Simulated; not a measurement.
System: bcc Ti (high-temperature phase). Method: PBE (plane waves, PAW).

Run with plane-wave cutoff 500 eV, no spin polarisation, scalar-relativistic PAW data made under PBE.

Computed at the level's own relaxed cell.

### Question
Predict the equilibrium volume per atom and lattice parameter a.

### Answer

- equilibrium volume per atom = 17.32 Å³/atom
- lattice parameter a = 3.260 Å

Note: symmetry holds this phase in the static calculation, where it need not be a minimum; held by symmetry at 0 K, a high-temperature phase can be a saddle point.

The result took very roughly 60 core-seconds.
